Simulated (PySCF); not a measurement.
Geometries of 2 isomers of C2H2Cl2F2, from PBE0-D3(BJ)/def2-SVP geometry optimisation, gas phase in PySCF. One conformer each, no zero-point energy, no frequencies.

Question: Which isomer lies lower at this level?
A.
```xyz
8
angstrom
F     -0.963    0.969    1.033
C     -0.731   -0.099    0.261
F     -0.828   -1.207    1.017
C      0.665   -0.037   -0.352
Cl     0.743    1.329   -1.476
Cl     1.900    0.054    0.904
H     -1.490   -0.140   -0.540
H      0.842   -0.953   -0.929
```
B.
```xyz
8
angstrom
F     -0.929    1.487    0.258
C     -0.651    0.177    0.281
F     -0.729   -0.233    1.545
Cl    -1.870   -0.680   -0.679
C      0.751   -0.010   -0.268
Cl     1.280   -1.691   -0.227
H      0.780    0.357   -1.301
H      1.428    0.593    0.355
```

Answer: B. That is `FC(F)(Cl)CCl`, 6.2 kcal/mol below the other.

| SMILES | atoms numbered as above | E (Eh) | relative (kcal/mol) | relative (kJ/mol) | dipole (D) |
| --- | --- | --- | --- | --- | --- |
| FC(F)(Cl)CCl | [F:1][C:2]([F:3])([Cl:4])[CH2:5][Cl:6] | -1196.42637 | 0.0 | 0.0 | 1.72 |
| FC(F)C(Cl)Cl | [F:1][CH:2]([F:3])[CH:4]([Cl:5])[Cl:6] | -1196.41644 | 6.2 | 26.1 | 2.08 |

Run times: of two timed runs behind this (PBE0-D3(BJ)/def2-SVP geometry optimisation; inputs of 8 atoms), the shorter needed 20 s of wall time and the longer 32 s, on one thread of Arm Neoverse V2 or Intel Xeon Platinum 8259CL. The hosts were shared, so the times are rough.
